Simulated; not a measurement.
System: tellurium atom, Te (charge 0, triplet).

Basis-set convergence of Hartree-Fock and MP2 correlation energies (hartree) with the program. Correlated levels leave the core frozen unless marked. UHF or UKS for open shells. No spin-orbit coupling. Frozen are the shells of the preceding noble gas and the d and f shells that filled before the atom's block. Past Kr the def2 sets carry scalar-relativistic core potentials.

```tsv
basis	functions	E(HF)	E(corr, MP2)
def2-SVP	26	-266.99681	-0.05982
def2-TZVPP	50	-267.00555	-0.08465
def2-QZVPP	82	-267.00694	-0.09552
```

Extrapolating the two largest sets (X = 3 and 4) as X^-3: E(corr) = (64·(-0.09552) - 27·(-0.08465))/37 = -0.1035 Eh, an estimate of the basis-set limit. The largest set recovers 92.3 % of it, the smallest 57.8 %.
